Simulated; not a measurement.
Input for the program: R-r2SCAN/def2-TZVPPD on NH3 (SMILES N). Files ending in .json are basis or fitting sets from the Basis Set Exchange.

Input:
```yaml
crystal:
  periodic: [false, false, false]
  atoms:
    - {symbol: N, position_ang: [-0.02761160, -0.09532381, 0.64327986]}
    - {symbol: H, position_ang: [0.65504430, 0.24667522, 1.31115156]}
    - {symbol: H, position_ang: [0.41783056, -0.82509455, 0.09884847]}
    - {symbol: H, position_ang: [-0.24275256, 0.66623092, 0.00995532]}
basis:
  gaussian:
    orbitals: def2-TZVPPD.json
hamiltonian:
  xc: {name: r2SCAN}
scf: {lower_state_search: off}
```

Output:

```
WARN dft: RAYON_NUM_THREADS=2 ignored (pool sized by the plan → 2); use --threads N
Functional definition: r2SCAN
these checks for a lower state are left out or cut short: stability, starts, cluster_reference, orbital_swaps, neighbouring_geometries, increment
integrals: 0.01 GiB planned
356 factors; their error is unknown
mean field: 0.16 GiB planned
mean field evaluation 1: about -1531.9998 eV, gradient 6.1e1 eV
mean field evaluation 2: about -1519.5090 eV, gradient 9.1e1 eV
mean field evaluation 4: about -1538.8031 eV, gradient 9.3e-1 eV
mean field evaluation 8: about -1538.7984 eV, gradient 3.0e-2 eV
mean field -1538.79844525 eV, -56.5497998278 hartree, gradient 7.9e-7 eV, S^2 0.000000; 0 other end points of the search recorded, 0 dependent functions left out
reference -1538.79845322 eV, -56.5498001208 hartree; 5, 5 occupied and 83, 83 virtual orbitals, 356 factors
Total energy: -1538.79845322 eV, -56.5498001208 hartree
Checks for a lower state left out: stability, starts, cluster_reference, orbital_swaps, neighbouring_geometries, increment
```

The run converged.

Cost: roughly 0.3 core-seconds.
